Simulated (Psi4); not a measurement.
CH$_{2}$F$_{2}$, charge -1, doublet, at the geometry of the source list (a state made from the parent by changing its charge; the spin is typed, not shown lowest) (a gas-phase anion, which may not be bound at this level). Base run: TPSS/cc-pVDZ run with Psi4 1.11.

Here is a job for Psi4.
```
memory 2 GB

molecule mol {
-1 2
F    -1.066300   -0.744400   -0.067500
C    -0.002300    0.074600    0.008200
F     1.109400   -0.676100   -0.088800
H    -0.008300    0.572800    0.987100
H    -0.032500    0.773100   -0.839000
}

set {
  basis cc-pvdz
  reference uks
}

energy('tpss')
print_variables()
```

The base run was repeated with changes; each row names its change, and settings that it needs were set with it.

```csv
change,ΔE vs base (µEh),SCF cycles,grid points,basis functions
base,0.0,10,109109,52
scf_type = disk_df,0.0,10,109109,52
scf_type = direct,733,14,109109,52
diis_max_vecs = 15,0.0,10,109109,52
scf_initial_accelerator = ediis,0.0,10,109109,52
cholesky_tolerance = 1e-6 (with scf_type cd),722,10,109109,52
dft_basis_tolerance = 1e-8,0.0,10,107990,52
dft_radial_scheme = multiexp,23.8,10,112819,52
scf_type = mem_df,0.0,10,109109,52
scf_type = out_of_core,733,10,109109,52
puream = true,0.0,10,109109,52
e_convergence = 1e-10,0.0,12,109109,52
scf_type = dfdirj+link,0.0,10,109109,52
```

Open shells are given as the SCF converged; they aren't shown to be the lowest states, and a large step between rows can be another state.

A gas-phase anion may not be bound at this level; its values then depend on the basis.
